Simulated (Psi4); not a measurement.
# H3NO (hydroxylamine), step by step

Aim: a geometry optimisation (wB97X-D/pcseg-1), then the harmonic vibrations, then a single-point energy (DLPNO-CCSD(T)/cc-pVTZ), then the vertical excitations (TDA-wB97X-D/pcseg-1) of H3NO (hydroxylamine). 

Program for the calculation: Psi4 1.11.

## 1. The structure to begin with

H3NO: 5 atoms, total charge 0, spin state singlet. As SMILES, `NO`. All atoms were displaced at random from a relaxed shape. The run starts from this shape.

Bond lengths: N1–O2 1.371 Å, N1–H3 1.003 Å, N1–H4 1.113 Å, O2–H5 0.931 Å. Angles: N1–O2–H5 102.8°, O2–N1–H3 105.8°, O2–N1–H4 100.6°, H3–N1–H4 96.4°.

## 2. A geometry optimisation at wB97X-D/pcseg-1 (density fitting) (run 1)

Input file calc.in:

```
memory 1600 MB

molecule mol {
  0 1
  N
  O 1 1.371069
  H 1 1.002679 2 105.83385
  H 1 1.113229 3 96.40737 2 -102.95901
  H 2 0.931338 1 102.80288 3 135.76646
  symmetry c1
}

set geom_maxiter 60

E, wfn = optimize("wb97x-d/pcseg-1", return_wfn=True)
print_variables()
```

Command:

```
psi4 calc.in calc.out -n 1
```

calc.out:

```text
[...]
  Running in c1 symmetry.
[...]
  Nuclear repulsion =   40.397247127761638
[...]
  Multiplicity = 1
[...]
  Nalpha       = 9
  Nbeta        = 9
[...]
    Number of basis functions: 43
[...]
   @DF-RKS iter   1:  -131.51402190672226   -3.19780e-01   1.22037e-02 ADIIS/DIIS
[...]
   @DF-RKS iter   7:  -131.64756261303899   -1.98952e-12   3.69288e-09 DIIS
[...]
    Orbital Energies [Eh]
    ---------------------
    Doubly Occupied:
       1A    -19.263501     2A    -14.466141     3A     -1.163602
       4A     -0.902188     5A     -0.590970     6A     -0.587004
       7A     -0.527155     8A     -0.378573     9A     -0.345239
[...]
  @DF-RKS Final Energy:  -131.64756261303899
   => Energetics <=
    Nuclear Repulsion Energy =             39.4630158180610593
    One-Electron Energy =                -257.9609163979354207
    Two-Electron Energy =                  98.3550277421353769
    DFT Exchange-Correlation Energy =     -11.5042433843357923
    Empirical Dispersion Energy =          -0.0004463909642000
    VV10 Nonlocal Energy =                  0.0000000000000000
    Total Energy =                       -131.6475626130389855
[...]
 Multipole Moments:
 ------------------------------------------------------------------------------------
     Multipole            Electronic (a.u.)      Nuclear  (a.u.)        Total (a.u.)
 ------------------------------------------------------------------------------------
 L = 1.  Multiply by 2.5417464519 to convert [e a0] to [Debye]
 Dipole X            :         -0.0864528            0.1345836            0.0481308
 Dipole Y            :         -0.0601176            0.0932048            0.0330872
 Dipole Z            :          0.7090453           -0.9660652           -0.2570199
 Magnitude           :                                                    0.2635727
[...]
  -Total Gradient:
     Atom            X                  Y                   Z
    ------   -----------------  -----------------  -----------------
       1       -0.000005000671     0.000083387725     0.000034000875
       2       -0.000012023116    -0.000000328571    -0.000068021726
       3       -0.000028125423    -0.000056499843     0.000010725584
       4        0.000017648877    -0.000040936292    -0.000016389237
       5        0.000011272719     0.000003773315    -0.000017550012
[...]
    Final optimized geometry and variables:
    Molecular point group: c1
    Full point group: C1
    Geometry (in Angstrom), charge = 0, multiplicity = 1:
    N
    O             1    1.427025
    H             1    1.020707      2  104.132415
    H             1    1.020822      3  105.369324      2 -109.294456
    H             2    0.964383      1  102.784304      3  124.936715
  Variable Map:
  ----------------------------------------------------------------------------
  "CURRENT ENERGY"                       =>    -131.647562613039
  "CURRENT REFERENCE ENERGY"             =>    -131.647562613039
  "DD SOLVATION ENERGY"                  =>       0.000000000000
[...]
```

The script printed:

```text
Optimizer: Optimization complete!
```

Run time: 32 s. Hardware: 1 thread of Intel Xeon Platinum 8259CL at 2.50GHz (Skylake/Cascade Lake), shared host; peak memory 0.38 GiB.

Steps, from the record of the run:

```tsv
step	energy from the first frame kept (eV)	largest force (eV/Å)
0	0.0000	4.6050
1	-0.2768	0.7490
2	-0.2997	0.5821
3	-0.3047	0.1894
4	-0.3049	0.1196
5	-0.3056	0.0264
6	-0.3056	0.0046
```

After the run. Bond lengths: N1–O2 1.427 Å, N1–H3 1.021 Å, N1–H4 1.021 Å, O2–H5 0.964 Å. Angles: N1–O2–H5 102.8°, O2–N1–H3 104.1°, O2–N1–H4 104.1°, H3–N1–H4 105.4°.

## 3. Vibrational wavenumbers at wB97X-D/pcseg-1 (density fitting) (run 2)

Input file input.dat:

```
memory 1600 MB

molecule geom {
  0 1
  N     -0.18634400    -0.78627725    -0.71048222
  O      0.67827373     1.22697650     0.86157527
  H     -0.51550784    -2.23569529     0.51887722
  H     -1.93038925    -0.20890733    -1.29893160
  H      2.27755651     1.66890596     0.10778431
  units bohr
}

set reference rks
set t 298.15
set rotational_symmetry_number 1

frequency("wb97x-d/pcseg-1")
print_variables()
```

Command:

```
psi4 -i input.dat -o output.dat -n 1
```

output.dat, shortened:

```text
[...]
  Running in c1 symmetry.
[...]
  Nuclear repulsion =   39.463012809753998
[...]
  Multiplicity = 1
[...]
  Nalpha       = 9
  Nbeta        = 9
[...]
    Number of basis functions: 43
[...]
   @DF-RKS iter   1:  -131.53215211356485   -4.24733e-01   1.18997e-02 ADIIS/DIIS
[...]
   @DF-RKS iter  11:  -131.64756149375609   -6.82121e-13   4.04547e-09 DIIS
[...]
  @DF-RKS Final Energy:  -131.64756149375609
   => Energetics <=
    Nuclear Repulsion Energy =             39.4634773782493795
    One-Electron Energy =                -257.9618908684339544
    Two-Electron Energy =                  98.3555082237154750
    DFT Exchange-Correlation Energy =     -11.5042099992815938
    Empirical Dispersion Energy =          -0.0004462280053761
    VV10 Nonlocal Energy =                  0.0000000000000000
    Total Energy =                       -131.6475614937560863
[...]
 Multipole Moments:
 ------------------------------------------------------------------------------------
     Multipole            Electronic (a.u.)      Nuclear  (a.u.)        Total (a.u.)
 ------------------------------------------------------------------------------------
[...]
  -Total Gradient:
     Atom            X                  Y                   Z
    ------   -----------------  -----------------  -----------------
       1       -0.000119182720     0.000136462794    -0.000108574329
       2       -0.000896548263    -0.000231426451     0.000358036173
       3       -0.000050612003     0.000081268069    -0.000071988271
       4        0.000423690763    -0.000093915439     0.000230750135
       5        0.000640694935     0.000063847967    -0.000452849924
[...]
  ==> Harmonic Vibrational Analysis <==
[...]
  Freq [cm^-1]                 396.0379            978.4134           1154.6482
[...]
  IR activ [km/mol]            200.1883            14.4439             135.5836
[...]
  Freq [cm^-1]                1350.3982           1413.7706           1675.1459
[...]
  IR activ [km/mol]             0.1335             29.0032             18.0722
[...]
  Freq [cm^-1]                3478.2275           3570.3377           3869.2872
[...]
  IR activ [km/mol]             0.6687              2.4657             65.6741
[...]
  Total E_0, Enthalpy at 0 [K]                                                         -131.60681469 [Eh]
[...]
  Total H, Enthalpy at  298.15 [K]                                                     -131.60264611 [Eh]
[...]
```

On the terminal:

```text
Warning: used thermodynamics relations inappropriate for low-frequency modes: ['396.0379']
```

It took 2 min on 1 thread of Intel Xeon Platinum 8259CL at 2.50GHz (Skylake/Cascade Lake), shared host; peak memory 0.36 GiB.

## 4. The energy at DLPNO-CCSD(T)/cc-pVTZ (density fitting, density fitting for correlation) (run 3)

Input file job.in:

```
memory 1600 mb

molecule {
  0 1
  N
  O 1 r2
  H 1 r3 2 a3
  H 1 r4 3 a4 2 d4
  H 2 r5 1 a5 3 d5

  r2 = 1.427025
  r3 = 1.020707
  a3 = 104.13243
  r4 = 1.020821
  a4 = 105.36935
  d4 = -109.29448
  r5 = 0.964382
  a5 = 102.78426
  d5 = 124.93674
  units angstrom
  symmetry c1
}

set scf_type df
set freeze_core true

energy_value, wavefunction = energy("dlpno-ccsd(t)/cc-pVTZ", return_wfn=True)
print_variables()
```

Command:

```
psi4 job.in job.out -n 1
```

job.out:

```text
[...]
  Running in c1 symmetry.
[...]
  Nuclear repulsion =   39.463017136700266
[...]
  Multiplicity = 1
[...]
  Nalpha       = 9
  Nbeta        = 9
[...]
    Number of basis functions: 102
[...]
   @DF-RHF iter   1:  -130.98027326298529   -6.58339e-01   3.55796e-03 DIIS/ADIIS
[...]
    Orbital Energies [Eh]
    ---------------------
    Doubly Occupied:
       1A    -20.580083     2A    -15.601845     3A     -1.394282
       4A     -1.074540     5A     -0.684855     6A     -0.672178
       7A     -0.616747     8A     -0.477798     9A     -0.425018
[...]
  @DF-RHF Final Energy:  -131.04146218351505
   => Energetics <=
    Nuclear Repulsion Energy =             39.4630171367002660
    One-Electron Energy =                -257.9542681370830337
    Two-Electron Energy =                  87.4497888168676951
    Total Energy =                       -131.0414621835150797
[...]
 Multipole Moments:
 ------------------------------------------------------------------------------------
     Multipole            Electronic (a.u.)      Nuclear  (a.u.)        Total (a.u.)
 ------------------------------------------------------------------------------------
 L = 1.  Multiply by 2.5417464519 to convert [e a0] to [Debye]
 Dipole X            :         -0.1061932            0.1345833            0.0283902
 Dipole Y            :         -0.0738786            0.0932040            0.0193254
 Dipole Z            :          0.7040300           -0.9660662           -0.2620363
 Magnitude           :                                                    0.2642773
[...]
   * WARNING: This answer will likely vary from one obtained by a energy('dlpno-mp2') call
                due to lack of a semi-canonical MP2 prescreening step in DLPNO-MP2, as well
[...]
  @LCCSD(T) iter   3:  -0.016828533251 -7.714e-07  6.324e-08       13
[...]
  "DLPNO PNO TRUNCATION ERROR"      =>      -0.000599995529
  "DLPNO SC-LMP2 PAIR ENERGY"       =>       0.000000000000
[...]
```

Wall time 77 s (1 thread of Intel Xeon Platinum 8259CL at 2.50GHz (Skylake/Cascade Lake), shared host); peak memory 0.62 GiB.

## 5. The vertical excitations at TDA-wB97X-D/pcseg-1 (density fitting, save jk yes) (run 4)

Input file h3no.in:

```
memory 1600 MB

molecule geom {
  N
  O 1 R2
  H 1 R3 2 A3
  H 1 R4 3 A4 2 D4
  H 2 R5 1 A5 3 D5

  R2 = 1.427025
  R3 = 1.020707
  A3 = 104.13243
  R4 = 1.020821
  A4 = 105.36935
  D4 = -109.29448
  R5 = 0.964382
  A5 = 102.78426
  D5 = 124.93674
}

set globals {
  basis   pcseg-1
  save_jk true
}

from psi4.driver.procrouting.response.scf_response import tdscf_excitations
result, w = energy("wb97x-d", return_wfn=True)
states = tdscf_excitations(w, states=4, tda=True)
```

Command:

```
psi4 h3no.in h3no.out -n 1
```

h3no.out, shortened:

```text
[...]
  Running in c1 symmetry.
[...]
  Nuclear repulsion =   39.463017136700266
[...]
  Multiplicity = 1
[...]
  Nalpha       = 9
  Nbeta        = 9
[...]
    Number of basis functions: 43
[...]
   @DF-RKS iter   1:  -131.53215211197971   -4.24733e-01   1.18997e-02 ADIIS/DIIS
[...]
   @DF-RKS iter   8:  -131.64756261191783   -2.26432e-08   5.13024e-07 DIIS
[...]
  @DF-RKS Final Energy:  -131.64756261191783
   => Energetics <=
    Nuclear Repulsion Energy =             39.4630171367002660
    One-Electron Energy =                -257.9609041089724997
    Two-Electron Energy =                  98.3550118198860730
    DFT Exchange-Correlation Energy =     -11.5042410683572918
    Empirical Dispersion Energy =          -0.0004463911744017
    VV10 Nonlocal Energy =                  0.0000000000000000
    Total Energy =                       -131.6475626119178344
[...]
 Multipole Moments:
 ------------------------------------------------------------------------------------
     Multipole            Electronic (a.u.)      Nuclear  (a.u.)        Total (a.u.)
 ------------------------------------------------------------------------------------
 L = 1.  Multiply by 2.5417464519 to convert [e a0] to [Debye]
 Dipole X            :         -0.0864456            0.1345833            0.0481377
 Dipole Y            :         -0.0601125            0.0932040            0.0330915
 Dipole Z            :          0.7090469           -0.9660662           -0.2570193
 Magnitude           :                                                    0.2635740
[...]
**********                               WARNING                                **********
**********       The names of excited state variables changed between 1.5       **********
[...]
**********                               WARNING                                **********
**********  Length-gauge rotatory strengths are **NOT** gauge-origin invariant  **********
[...]
                                    Excitation Energy         Total Energy        Oscillator Strength             Rotatory Strength
[...]
Excited State    1 (1 A):   0.27502 au   165.67 nm f = 0.0187
[...]
Excited State    2 (1 A):   0.28997 au   157.13 nm f = 0.0198
[...]
Excited State    3 (1 A):   0.30170 au   151.02 nm f = 0.0056
[...]
Excited State    4 (1 A):   0.31991 au   142.43 nm f = 0.0148
[...]
```

Run time: 11 s. Hardware: 1 thread of Intel Xeon Platinum 8259CL at 2.50GHz (Skylake/Cascade Lake), shared host; peak memory 0.35 GiB.

The roots found:

```tsv
excited state	energy (eV)	strength	label
1	7.484	0.0187	A 1
2	7.890	0.0198	A 1
3	8.210	0.0056	A 1
4	8.705	0.0148	A 1
```

## 6. Summary of results

```
                                                                         quantity             value
                                  run 1, wB97X-D/pcseg-1: total energy at the end     -131.64756 Eh
                                            run 1, wB97X-D/pcseg-1: dipole moment            0.67 D
                                              run 1, wB97X-D/pcseg-1: HOMO energy          -9.39 eV
                                              run 1, wB97X-D/pcseg-1: LUMO energy           3.52 eV
                                            run 1, wB97X-D/pcseg-1: HOMO–LUMO gap          12.91 eV
                                        run 1, wB97X-D/pcseg-1: dispersion energy      -1.17 kJ/mol
                               run 2, wB97X-D/pcseg-1: lowest harmonic wavenumber          396 cm⁻¹
                              run 2, wB97X-D/pcseg-1: highest harmonic wavenumber         3869 cm⁻¹
                                        run 2, wB97X-D/pcseg-1: zero-point energy      107.0 kJ/mol
run 2, wB97X-D/pcseg-1: ideal-gas entropy at 298.15 K (symmetry number 1 as used)  56.1 cal/(mol K)
                                       run 3, DLPNO-CCSD(T)/cc-pVTZ: total energy     -131.53800 Eh
                run 3, DLPNO-CCSD(T)/cc-pVTZ: HOMO energy (Hartree–Fock orbitals)         -11.57 eV
                run 3, DLPNO-CCSD(T)/cc-pVTZ: LUMO energy (Hartree–Fock orbitals)           3.99 eV
              run 3, DLPNO-CCSD(T)/cc-pVTZ: HOMO–LUMO gap (Hartree–Fock orbitals)          15.56 eV
        run 3, DLPNO-CCSD(T)/cc-pVTZ: correlation energy (2 core orbitals frozen)        -496.5 mEh
                                     run 3, DLPNO-CCSD(T)/cc-pVTZ: (T) correction        -16.91 mEh
                                      run 3, DLPNO-CCSD(T)/cc-pVTZ: T1 diagnostic             0.008
                    run 4, TDA-wB97X-D/pcseg-1: ground-state or mean-field energy     -131.64756 Eh
            run 4, TDA-wB97X-D/pcseg-1: dipole moment (wB97X-D Kohn–Sham density)            0.67 D
             run 4, TDA-wB97X-D/pcseg-1: HOMO energy (wB97X-D Kohn–Sham orbitals)          -9.39 eV
             run 4, TDA-wB97X-D/pcseg-1: LUMO energy (wB97X-D Kohn–Sham orbitals)           3.52 eV
           run 4, TDA-wB97X-D/pcseg-1: HOMO–LUMO gap (wB97X-D Kohn–Sham orbitals)          12.91 eV
                                    run 4, TDA-wB97X-D/pcseg-1: dispersion energy      -1.17 kJ/mol
                             run 4, TDA-wB97X-D/pcseg-1: lowest excitation energy           7.48 eV
```

In words: The optimisation (run 1, wB97X-D/pcseg-1) took 7 steps and changed the energy by -0.306 eV. All 9 modes (run 2, wB97X-D/pcseg-1) are real, so the shape is a minimum at this level. The triples (run 3, DLPNO-CCSD(T)/cc-pVTZ) make up 3.4 % of the correlation energy. The brightest of the 4 transitions from the ground state lies at 7.89 eV (157 nm, f = 0.020); the lowest, at 7.48 eV, has f = 0.019. The basis has no diffuse functions, so Rydberg states are missing or pushed up, and the true lowest state may lie lower.
